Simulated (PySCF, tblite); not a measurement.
# CH3P: deprotonation

Aim: compute the deprotonation of CH3P (`C=P`).

Computed with tblite 0.8.0 and PySCF 2.14.0 and routines of our own; the level stands in each step. Atoms count from 0.

## 1. The system as given

5 atoms, charge 0, multiplicity 1; geometry from: start built from the parent or by distance geometry.

## 2. Geometry optimisation with GFN2-xTB

What the job is given:

```
{"job": {"kind": "relax", "xc": "GFN2-xTB", "basis": "xTB"}, "charge": 0, "multiplicity": 1}
C     -0.630200    -0.013500    -0.006400
P      0.893800    -0.612900     0.004200
H     -1.481400    -0.712600     0.028400
H     -0.820100     1.089400    -0.066000
H      2.055200     0.255400     0.005400
```

On the command line:

```
$ OMP_NUM_THREADS=1 python redox_run.py task.json out
```

One launch serves the whole session: the jobs run in the order shown.

Log:

```text
step      E/eV     max force
  0    -166.26344    2.825
  1    -166.40634    1.359
  2    -166.49909    1.442
  3    -166.63598    1.000
  4    -166.66190    0.797
  5    -166.69823    0.558
  6    -166.70620    0.492
  7    -166.73667    0.542
  8    -166.74812    0.493
  9    -166.75209    0.217
 10    -166.75386    0.167
 11    -166.75548    0.213
 12    -166.75668    0.171
 13    -166.75718    0.069
 14    -166.75725    0.013
 15    -166.75725    0.005
```

Relaxation path:

| step | energy from step 0 (eV) | largest force (eV/Å) |
| --- | --- | --- |
| 0 | 0.0000 | 2.8249 |
| 1 | -0.1429 | 1.3593 |
| 2 | -0.2356 | 1.4416 |
| 3 | -0.3725 | 1.0005 |
| 4 | -0.3985 | 0.7969 |
| 5 | -0.4348 | 0.5583 |
| 6 | -0.4428 | 0.4921 |
| 7 | -0.4732 | 0.5417 |
| 8 | -0.4847 | 0.4931 |
| 9 | -0.4887 | 0.2166 |
| 10 | -0.4904 | 0.1670 |
| 11 | -0.4920 | 0.2131 |
| 12 | -0.4932 | 0.1711 |
| 13 | -0.4937 | 0.0690 |
| 14 | -0.4938 | 0.0130 |
| 15 | -0.4938 | 0.0054 |

Close pairs (by a distance rule), those that changed most:

| bond | before (Å) | after (Å) | change (Å) |
| --- | --- | --- | --- |
| C0–H3 | 1.121 | 1.077 | -0.044 |
| P1–H4 | 1.450 | 1.408 | -0.042 |
| C0–P1 | 1.638 | 1.663 | +0.025 |
| C0–H2 | 1.102 | 1.078 | -0.024 |

The final coordinates are the input of the step that follows.

## 3. Harmonic vibrations with GFN2-xTB

What the job is given:

```
{"job": {"kind": "ir", "xc": "GFN2-xTB", "basis": "xTB"}, "charge": 0, "multiplicity": 1}
C     -0.541563    -0.023844    -0.007781
P      0.941274    -0.775635     0.029423
H     -1.440993    -0.618177     0.011002
H     -0.684002     1.042529    -0.050600
H      1.742528     0.380831    -0.016415
```

Log:

```text
mode    cm-1     km/mol
  1     746.3     10.54
  2     777.4      0.32
  3     826.8     12.93
  4     999.2      5.03
  5    1105.5      7.26
  6    1407.5      1.93
  7    2202.5    210.29
  8    3079.7      0.89
  9    3108.1     12.94
ZPE 85.252  H(298)-E 96.009  G(298)-E 23.615 kJ/mol  S 242.81 J/(mol K)
```

Which atoms move in the most intense modes:

| cm⁻¹ | km/mol | atoms |
| --- | --- | --- |
| 746 | 10.5 | H3 64 %, H4 19 %, C0 14 % |
| 827 | 12.9 | H2 64 %, H4 27 % |
| 999 | 5.0 | H4 54 %, H3 16 %, C0 15 %, H2 11 % |
| 1106 | 7.3 | C0 50 %, P1 29 %, H3 12 % |
| 1408 | 1.9 | H2 42 %, H3 37 %, C0 20 % |
| 2202 | 210.3 | H4 97 % |
| 3080 | 0.9 | H3 51 %, H2 45 % |
| 3108 | 12.9 | H2 48 %, H3 42 %, C0 10 % |

## 4. Geometry optimisation at PBE0-D3(BJ)/ma-def2-SVP

What the job is given:

```
{"job": {"xc": "PBE0", "basis": "ma-def2-SVP", "d3": "d3bj", "grid": 1, "kind": "geom"}, "charge": 0, "multiplicity": 1}
C     -0.541563    -0.023844    -0.007781
P      0.941274    -0.775635     0.029423
H     -1.440993    -0.618177     0.011002
H     -0.684002     1.042529    -0.050600
H      1.742528     0.380831    -0.016415
```

Log:

```text
step   0  E = -380.90366733  max force = 0.013028
step   1  E = -380.90440241  max force = 0.002619
step   2  E = -380.90442599  max force = 0.000359
step   3  E = -380.90442621  max force = 0.000024
optimisation converged
```

Wall time 2.2 s (1 thread of Arm Neoverse V2, shared host).

Along the way:

| step | energy from step 0 (eV) | largest force component (eV/Å) |
| --- | --- | --- |
| 0 | 0.0000 | 0.6699 |
| 1 | -0.0200 | 0.1347 |
| 2 | -0.0206 | 0.0185 |
| 3 | -0.0207 | 0.0012 |

Close pairs (by a distance rule), those that changed most:

| bond | before (Å) | after (Å) | change (Å) |
| --- | --- | --- | --- |
| P1–H4 | 1.408 | 1.436 | +0.028 |
| C0–H3 | 1.077 | 1.095 | +0.018 |
| C0–H2 | 1.078 | 1.096 | +0.018 |
| C0–P1 | 1.663 | 1.668 | +0.005 |

The end geometry stands in the next job.

| at the end point | value |
| --- | --- |
| point group (found at 0.08 Å tolerance) | Cs |
| rotational constants (GHz, main isotopes) | 137.1, 16.416, 14.660 |
| dipole moment (D) | 1.06 |

## 5. Harmonic vibrations (CH3P): PBE0-D3(BJ)/ma-def2-SVP

What the job is given:

```
{"job": {"xc": "PBE0", "basis": "ma-def2-SVP", "d3": "d3bj", "grid": 2, "kind": "hessian"}, "charge": 0, "multiplicity": 1}
C     -0.540559    -0.025962    -0.007988
P      0.945253    -0.783213     0.029799
H     -1.451018    -0.635473     0.013341
H     -0.697216     1.056723    -0.053333
H      1.763687     0.395312    -0.015600
```

Log:

```text
coarse grid: 4576 points
cycle   1  E = -380.8506177612  dE = -2.277e-02  |g| = 1.947e-01  |ddm| = 2.121e+00
cycle   2  E = -380.8295193393  dE =  2.110e-02  |g| = 3.184e-01  |ddm| = 4.578e-01
cycle   3  E = -380.8607645194  dE = -3.125e-02  |g| = 4.833e-02  |ddm| = 3.320e-01
cycle   4  E = -380.8615948920  dE = -8.304e-04  |g| = 8.643e-03  |ddm| = 8.160e-02
cycle   5  E = -380.8616197155  dE = -2.482e-05  |g| = 1.195e-03  |ddm| = 1.459e-02
cycle   6  E = -380.8616203213  dE = -6.058e-07  |g| = 2.464e-04  |ddm| = 2.450e-03
final grid: 39256 points
cycle   7  E = -380.9044155949  dE = -1.763e-06  |g| = 5.533e-03  |ddm| = 2.142e-02
cycle   8  E = -380.9043866142  dE =  2.898e-05  |g| = 1.102e-02  |ddm| = 1.518e-02
cycle   9  E = -380.9044246871  dE = -3.807e-05  |g| = 2.869e-04  |ddm| = 1.104e-02
cycle  10  E = -380.9044247249  dE = -3.782e-08  |g| = 4.971e-05  |ddm| = 5.701e-04
cycle  11  E = -380.9044247258  dE = -8.280e-10  |g| = 1.507e-05  |ddm| = 8.323e-05
cycle  12  E = -380.9044247258  dE = -7.202e-11  |g| = 2.540e-06  |ddm| = 2.317e-05
converged SCF energy = -380.9044247258

mode    cm-1
  1     745.3
  2     858.8
  3     913.3
  4    1017.5
  5    1031.9
  6    1429.5
  7    2365.3
  8    3158.0
  9    3266.1
ZPE 88.438  H(298)-E 99.099  G(298)-E 26.765 kJ/mol  S 242.61 J/(mol K)
```

It took 10 s on 1 thread of Arm Neoverse V2, shared host; peak memory 0.65 GiB.

Zero-point energy 88.44 kJ/mol (xTB gave 85.25).

## 6. Single point (CH₃P): PBE0-D3(BJ)/ma-def2-TZVP

Geometry: PBE0-D3(BJ)/ma-def2-SVP.

What the job is given:

```
{"job": {"kind": "sp", "xc": "PBE0", "basis": "ma-def2-TZVP", "d3": "d3bj", "grid": 2}, "charge": 0, "multiplicity": 1}
C     -0.540559    -0.025962    -0.007988
P      0.945253    -0.783213     0.029799
H     -1.451018    -0.635473     0.013341
H     -0.697216     1.056723    -0.053333
H      1.763687     0.395312    -0.015600
```

Log:

```text
coarse grid: 4576 points
cycle   1  E = -381.0514634930  dE = -1.635e-02  |g| = 2.462e-01  |ddm| = 1.561e+00
cycle   2  E = -381.0244816252  dE =  2.698e-02  |g| = 3.757e-01  |ddm| = 4.022e-01
cycle   3  E = -381.0646763940  dE = -4.019e-02  |g| = 7.194e-02  |ddm| = 2.920e-01
cycle   4  E = -381.0664113824  dE = -1.735e-03  |g| = 1.627e-02  |ddm| = 9.168e-02
cycle   5  E = -381.0664812180  dE = -6.984e-05  |g| = 2.181e-03  |ddm| = 1.841e-02
cycle   6  E = -381.0664821857  dE = -9.677e-07  |g| = 4.418e-04  |ddm| = 2.179e-03
final grid: 39256 points
cycle   7  E = -381.0639261851  dE = -7.742e-06  |g| = 6.538e-03  |ddm| = 2.218e-02
cycle   8  E = -381.0638929922  dE =  3.319e-05  |g| = 1.230e-02  |ddm| = 1.216e-02
cycle   9  E = -381.0639365585  dE = -4.357e-05  |g| = 7.901e-04  |ddm| = 9.269e-03
cycle  10  E = -381.0639367656  dE = -2.071e-07  |g| = 7.302e-05  |ddm| = 7.557e-04
cycle  11  E = -381.0639367666  dE = -1.094e-09  |g| = 3.795e-05  |ddm| = 9.160e-05
converged SCF energy = -381.0639367666
```

Run time: 1.5 s. Hardware: 1 thread of Arm Neoverse V2, shared host.

Orbitals, density, ELF and potential are computed afterwards from the orbital file.

Frontier orbitals at PBE0/ma-def2-TZVP, with the share of their density that lies nearest to each atom:

| orbital | energy (eV) | lies on |
| --- | --- | --- |
| HOMO | -7.81 | P1 42 %; C0 42 % |
| LUMO | -1.88 | P1 47 %; C0 29 %; H3, H4 about 8 % each |

ELF in a plane through or near 5 of the atoms.

Values, 10 rows by 14 columns:
```
0.00 0.00 0.00 0.00 0.00 0.00 0.00 0.00 0.00 0.00 0.00 0.00 0.00 0.00
0.00 0.00 0.00 0.00 0.00 0.00 0.00 0.00 0.00 0.00 0.00 0.00 0.00 0.00
0.00 0.00 0.00 0.01 0.04 0.00 0.02 0.73 0.93 0.59 0.02 0.00 0.00 0.00
0.00 0.00 0.13 0.90 0.96 0.28 0.09 0.96 1.00 0.90 0.11 0.00 0.00 0.00
0.00 0.00 0.70 0.99 1.00 0.89 0.25 0.78 0.92 0.55 0.13 0.01 0.00 0.00
0.00 0.00 0.31 0.88 0.98 0.47 0.64 0.50 0.21 0.97 0.95 0.30 0.00 0.00
0.00 0.00 0.03 0.32 0.68 0.63 0.16 0.51 0.67 0.99 0.98 0.38 0.00 0.00
0.00 0.00 0.04 0.60 0.96 0.98 0.90 0.29 0.03 0.33 0.43 0.01 0.00 0.00
0.00 0.00 0.01 0.29 0.90 0.95 0.85 0.26 0.00 0.00 0.00 0.00 0.00 0.00
0.00 0.00 0.00 0.00 0.08 0.21 0.11 0.01 0.00 0.00 0.00 0.00 0.00 0.00
```
The map spans 8.7 Å across and 7.4 Å up, centred on the molecule. Atoms in the plane (x, y in Å): C0 (0.5, 0.0), P1 (-0.9, -0.8), H2 (1.5, -0.6), H3 (0.7, 1.1), H4 (-1.8, 0.3).

On the surface of density 0.002 e/bohr³ the electrostatic potential runs from -0.59 V near P1 to 1.10 V near H3.

## 7. Geometry optimisation with GFN2-xTB

This step treats CH2P−, `C=[P-]`.

What the job is given:

```
{"job": {"kind": "relax", "xc": "GFN2-xTB", "basis": "xTB"}, "charge": -1, "multiplicity": 1}
C     -0.524300    -0.032100    -0.013300
P      0.934500    -0.774600     0.006800
H     -1.433600    -0.643100     0.016500
H     -0.699700     1.071300    -0.073900
```

Log:

```text
step      E/eV     max force
  0    -157.62370    1.235
  1    -157.64270    0.444
  2    -157.64753    0.266
  3    -157.65498    0.276
  4    -157.65721    0.208
  5    -157.65836    0.069
  6    -157.65850    0.037
  7    -157.65855    0.024
  8    -157.65857    0.019
  9    -157.65859    0.009
```

Relaxation path:

| step | energy from step 0 (eV) | largest force (eV/Å) |
| --- | --- | --- |
| 0 | 0.0000 | 1.2350 |
| 1 | -0.0190 | 0.4438 |
| 2 | -0.0238 | 0.2659 |
| 3 | -0.0313 | 0.2761 |
| 4 | -0.0335 | 0.2077 |
| 5 | -0.0347 | 0.0687 |
| 6 | -0.0348 | 0.0372 |
| 7 | -0.0348 | 0.0236 |
| 8 | -0.0349 | 0.0186 |
| 9 | -0.0349 | 0.0095 |

Distances of close pairs at the start and the end, largest changes first:

| bond | before (Å) | after (Å) | change (Å) |
| --- | --- | --- | --- |
| C0–H3 | 1.119 | 1.091 | -0.028 |
| C0–P1 | 1.637 | 1.659 | +0.022 |
| C0–H2 | 1.096 | 1.091 | -0.005 |

The next job starts from the end point, and lists it.

## 8. Vibrational analysis with GFN2-xTB

What the job is given:

```
{"job": {"kind": "ir", "xc": "GFN2-xTB", "basis": "xTB"}, "charge": -1, "multiplicity": 1}
C     -0.537799    -0.043857    -0.017598
P      0.962284    -0.752311     0.006769
H     -1.464800    -0.618592     0.017379
H     -0.682757     1.036380    -0.070439
```

Log:

```text
mode    cm-1     km/mol
  1     720.2      1.45
  2     940.3      1.14
  3    1107.7     13.52
  4    1444.9    107.57
  5    2839.0    200.45
  6    2879.3    206.20
ZPE 59.403  H(298)-E 69.795  G(298)-E 0.693 kJ/mol  S 231.77 J/(mol K)
```

The strongest bands and the atoms that carry them (share of the mass-weighted mode):

| cm⁻¹ | km/mol | atoms |
| --- | --- | --- |
| 720 | 1.4 | H3 38 %, H2 38 %, C0 23 % |
| 940 | 1.1 | H3 41 %, H2 41 %, C0 16 % |
| 1108 | 13.5 | C0 54 %, P1 31 % |
| 1445 | 107.6 | H2 42 %, H3 42 %, C0 16 % |
| 2839 | 200.4 | H2 46 %, H3 44 %, C0 10 % |
| 2879 | 206.2 | H3 49 %, H2 47 % |

## 9. Optimising the geometry at PBE0-D3(BJ)/ma-def2-SVP

This step treats CH₂P−, `C=[P-]`.

What the job is given:

```
{"job": {"xc": "PBE0", "basis": "ma-def2-SVP", "d3": "d3bj", "grid": 1, "kind": "geom"}, "charge": -1, "multiplicity": 1}
C     -0.537799    -0.043857    -0.017598
P      0.962284    -0.752311     0.006769
H     -1.464800    -0.618592     0.017379
H     -0.682757     1.036380    -0.070439
```

Log:

```text
step   0  E = -380.30684170  max force = 0.022227
step   1  E = -380.30795806  max force = 0.003836
step   2  E = -380.30798394  max force = 0.000144
step   3  E = -380.30798401  max force = 0.000010
optimisation converged
```

Wall time 1.6 s (1 thread of Arm Neoverse V2, shared host).

Along the way:

| step | energy from step 0 (eV) | largest force component (eV/Å) |
| --- | --- | --- |
| 0 | 0.0000 | 1.1430 |
| 1 | -0.0304 | 0.1973 |
| 2 | -0.0311 | 0.0074 |
| 3 | -0.0311 | 0.0005 |

Distances of close pairs at the start and the end, largest changes first:

| bond | before (Å) | after (Å) | change (Å) |
| --- | --- | --- | --- |
| C0–P1 | 1.659 | 1.690 | +0.031 |
| C0–H3 | 1.091 | 1.108 | +0.016 |
| C0–H2 | 1.091 | 1.108 | +0.016 |

The next job starts from the end point, and lists it.

| at the end point | value |
| --- | --- |
| point group (found at 0.08 Å tolerance) | C2v |
| rotational constants (GHz, main isotopes) | 297.2, 16.193, 15.356 |

## 10. Harmonic vibrations (CH2P−, C=[P-], multiplicity 1): PBE0-D3(BJ)/ma-def2-SVP

What the job is given:

```
{"job": {"xc": "PBE0", "basis": "ma-def2-SVP", "d3": "d3bj", "grid": 2, "kind": "hessian"}, "charge": -1, "multiplicity": 1}
C     -0.532812    -0.046542    -0.018048
P      0.996194    -0.766693     0.007326
H     -1.484347    -0.612240     0.015667
H     -0.700689     1.047009    -0.070646
```

Log:

```text
coarse grid: 3952 points
cycle   1  E = -380.2112117841  dE = -3.573e-02  |g| = 3.374e-01  |ddm| = 2.075e+00
cycle   2  E = -380.1933503890  dE =  1.786e-02  |g| = 4.445e-01  |ddm| = 1.683e+00
cycle   3  E = -380.2641858710  dE = -7.084e-02  |g| = 5.386e-02  |ddm| = 8.419e-01
cycle   4  E = -380.2648082715  dE = -6.224e-04  |g| = 3.406e-02  |ddm| = 1.235e-01
cycle   5  E = -380.2651992750  dE = -3.910e-04  |g| = 1.428e-03  |ddm| = 4.379e-02
cycle   6  E = -380.2651998966  dE = -6.216e-07  |g| = 6.887e-04  |ddm| = 4.080e-03
final grid: 33880 points
cycle   7  E = -380.3079724293  dE =  2.719e-06  |g| = 6.614e-03  |ddm| = 2.496e-02
cycle   8  E = -380.3079258125  dE =  4.662e-05  |g| = 1.373e-02  |ddm| = 2.083e-02
cycle   9  E = -380.3079858555  dE = -6.004e-05  |g| = 2.906e-04  |ddm| = 1.569e-02
cycle  10  E = -380.3079858941  dE = -3.859e-08  |g| = 6.320e-05  |ddm| = 7.936e-04
cycle  11  E = -380.3079858951  dE = -9.414e-10  |g| = 3.290e-05  |ddm| = 1.713e-04
cycle  12  E = -380.3079858955  dE = -4.097e-10  |g| = 4.284e-06  |ddm| = 1.018e-04
cycle  13  E = -380.3079858955  dE = -6.025e-12  |g| = 7.291e-07  |ddm| = 2.428e-05
converged SCF energy = -380.3079858955

mode    cm-1
  1     842.1
  2     891.6
  3     982.6
  4    1419.7
  5    2989.5
  6    3031.7
ZPE 60.753  H(298)-E 71.113  G(298)-E 1.957 kJ/mol  S 231.95 J/(mol K)
```

Wall time 6.9 s (1 thread of Arm Neoverse V2, shared host); peak memory 0.62 GiB.

Zero-point energy 60.75 kJ/mol (xTB gave 59.40).

## 11. Single point (CH2P−, C=[P-], multiplicity 1): PBE0-D3(BJ)/ma-def2-TZVP

Geometry: PBE0-D3(BJ)/ma-def2-SVP.

What the job is given:

```
{"job": {"kind": "sp", "xc": "PBE0", "basis": "ma-def2-TZVP", "d3": "d3bj", "grid": 2}, "charge": -1, "multiplicity": 1}
C     -0.532812    -0.046542    -0.018048
P      0.996194    -0.766693     0.007326
H     -1.484347    -0.612240     0.015667
H     -0.700689     1.047009    -0.070646
```

Log:

```text
coarse grid: 3952 points
cycle   1  E = -380.4024548840  dE = -1.765e-02  |g| = 3.780e-01  |ddm| = 1.524e+00
cycle   2  E = -380.3513471748  dE =  5.111e-02  |g| = 5.641e-01  |ddm| = 1.917e+00
cycle   3  E = -380.4658242567  dE = -1.145e-01  |g| = 4.597e-02  |ddm| = 1.122e+00
cycle   4  E = -380.4654104939  dE =  4.138e-04  |g| = 5.852e-02  |ddm| = 1.312e-01
cycle   5  E = -380.4665215660  dE = -1.111e-03  |g| = 3.898e-03  |ddm| = 6.792e-02
cycle   6  E = -380.4665237683  dE = -2.202e-06  |g| = 1.171e-03  |ddm| = 8.402e-03
final grid: 33880 points
cycle   7  E = -380.4640736949  dE =  1.057e-06  |g| = 8.411e-03  |ddm| = 2.752e-02
cycle   8  E = -380.4640060963  dE =  6.760e-05  |g| = 1.702e-02  |ddm| = 2.164e-02
cycle   9  E = -380.4640928555  dE = -8.676e-05  |g| = 8.537e-04  |ddm| = 1.638e-02
cycle  10  E = -380.4640930768  dE = -2.213e-07  |g| = 1.670e-04  |ddm| = 1.253e-03
cycle  11  E = -380.4640930852  dE = -8.384e-09  |g| = 6.709e-05  |ddm| = 4.983e-04
converged SCF energy = -380.4640930852
```

It took 1.3 s on 1 thread of Arm Neoverse V2, shared host.

(Part 1 of 3 ends here.)
